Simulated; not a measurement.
For B (model structure, started from the trigonal Se type, relaxed to R-3m, No. 166, 3 atoms in the hexagonal cell), PBEsol (plane waves, PAW) gives:

```
Property               Value
-------------------  -------
lattice parameter a  2.364 Å
c axis length        3.902 Å
```

Problem. What does PBE-D3(BJ) (plane waves, PAW) give for the same quantities?

Solution. 
- lattice constant a: 2.354 Å (drops by 0.4 %)
- lattice parameter c: 3.886 Å (falls by 0.4 %)

Changes are worked out from the printed values.

Unless a cell is named, each level is at its own relaxed cell (PBEsol 6.29, PBE-D3(BJ) 6.21 Å³/atom).

The program's density-functional and Hartree–Fock values are scalar-relativistic unless marked +SOC, with PAW data made under PBE.

A model structure was made by putting elements into a prototype or built by hand; here it ended as a hypothetical dense rhombohedral lattice, which shares its space group with α-boron but has none of that phase's B₁₂ icosahedra.
